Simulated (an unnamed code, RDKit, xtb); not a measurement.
Molecule: C4H10, net charge 0, singlet state. SMILES: C(CC)C

Atoms: C1, C2, C3, C4, H5, H6, H7, H8, H9, H10, H11, H12, H13, H14. Bonds: C1-C2, C1-H5, C1-H7, C1-H8, C2-C3, C2-H11, C2-H12, C3-C4, C3-H13, C3-H14, C4-H6, C4-H9, C4-H10.

Optimised bond lengths (Å) and angles (degrees) at several levels: MMFF94 with RDKit; UFF with RDKit; GFN1-xTB with xtb; GFN2-xTB with xtb; B3LYP-D3(BJ)/def2-TZVP with the unnamed code.

| coordinate | MMFF94 | UFF | GFN1-xTB | GFN2-xTB | B3LYP-D3(BJ)/def2-TZVP |
|---|---|---|---|---|---|
| C1-C2 | 1.520 | 1.526 | 1.528 | 1.524 | 1.526 |
| C1-H5 | 1.094 | 1.110 | 1.091 | 1.088 | 1.092 |
| C1-H7 | 1.095 | 1.111 | 1.091 | 1.088 | 1.093 |
| C2-C3 | 1.527 | 1.533 | 1.532 | 1.527 | 1.527 |
| C2-H11 | 1.096 | 1.112 | 1.095 | 1.093 | 1.095 |
| C2-C1-H5 | 110.3 | 109.6 | 110.2 | 110.7 | 111.6 |
| C2-C1-H7 | 111.0 | 110.3 | 110.5 | 110.5 | 111.1 |
| H5-C1-H7 | 108.1 | 108.6 | 108.5 | 108.4 | 107.7 |
| H7-C1-H8 | 108.3 | 109.3 | 108.5 | 108.3 | 107.5 |
| C1-C2-C3 | 111.5 | 111.2 | 111.5 | 111.9 | 113.2 |
